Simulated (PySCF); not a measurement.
Structure problem from calculated spectra and properties.

Formula: C4H2Cl2.

| Item | Value |
| --- | --- |
| UV, strongest line | among the 10 lowest singlet transitions: S7 at 6.71 eV (185 nm, f = 0.500) [TDDFT CAM-B3LYP/def2-SVPD] |
| NMR, other nuclei | isotropic shieldings of nuclei other than C and H, by class: 794 (1 Cl), 891 (1 Cl) ppm [GIAO HF/pcSseg-2] |
| Dipole | 3.46 D [CAM-B3LYP/def2-SVPD] |
| 13C NMR | chemical shifts (computed TMS as zero) by class: 144.9 (1 C), 128.4 (1 C), 127.0 (1 C), 77.5 (1 C) ppm [GIAO HF/pcSseg-2] |
| 1H NMR | chemical shifts (computed TMS as zero) by class: 7.68 (1 H), 4.87 (1 H) ppm [GIAO HF/pcSseg-2] |
| Rotational structure | rotational constants A, B, C: 4.340, 1.256, 0.974 GHz [PBE0-D3(BJ)/def2-SVP] |
| Polarisability | 75.1 au [CAM-B3LYP/def2-SVPD] |
| Valence photoelectron | vertical ionisation energy: 8.23 eV [ΔSCF CAM-B3LYP/def2-SVPD] |
| UV, first state | lowest singlet excitation: 4.38 eV (283 nm, f = 0.026) [TDDFT CAM-B3LYP/def2-SVPD] |

Gas-phase values; electronic properties from PySCF, density fitting. Levels stand in brackets. Geometry: PBE0-D3(BJ)/def2-SVP; no solvent, vibrations or thermal averaging. NMR classes are plain means over equivalent atoms (diastereotopic ones count apart unless rotation or inversion swaps them), as if these changed places fast.

Problem. What is the compound? Reason from the data.

Solution. Numbering: `[Cl:1]/[CH:2]=[C:3]1[CH:4]=[C:5]/1[Cl:6]`. Its formula, C4H2Cl2, gives 3 degrees of unsaturation: 1 ring and 2 π bonds in the structure found. 4 carbons fall into 4 classes; from least to most shielded: vinylic C–Cl carbon [C5] (144.9 ppm), alkene CH carbon [C4] (128.4 ppm), fully substituted alkene carbon [C3] (127.0 ppm), vinylic C–Cl carbon [C2] (77.5 ppm). Hydrogen classes from least to most shielded: 1 H on an alkene CH carbon, C4 (7.68 ppm), 1 H on a vinylic C–Cl carbon, C2 (4.87 ppm). The other shieldings belong to: 794 ppm, vinyl chlorine [Cl6]; 891 ppm, vinyl chlorine [Cl1]. The first electron is taken from the HOMO, whose largest Löwdin shares are 0.31 on a vinylic C–Cl carbon, 0.23 on a vinyl chlorine, 0.20 on the fully substituted alkene carbon and 0.11 on the alkene CH carbon. The optimised geometry has point group Cs and is an asymmetric top. Structure: `Cl/C=C1C=C/1Cl`. Computed isomers that give other values at the same levels: `C=C1C(Cl)=C1Cl` (rotational constant A: 2.927 GHz; this holds for the one conformer computed); `ClC(Cl)=C1C=C1` (rotational constant A: 3.033 GHz; this holds for the one conformer computed). The assignments are read from this structure; whether some other isomer fits the data as well wasn't checked.

Wall time of the runs with 8 atoms in the input: HF/pcSseg-2 NMR shielding, 19 s; TDDFT CAM-B3LYP/def2-SVPD, 32 s; PBE0-D3(BJ)/def2-SVP geometry optimisation (3 runs), 34 to 48 s each. They ran on one thread of Arm Neoverse V1 or Intel Xeon Platinum 8488C (where recorded). Each time covers all that its run computed. Some hosts were shared, so the times are rough.
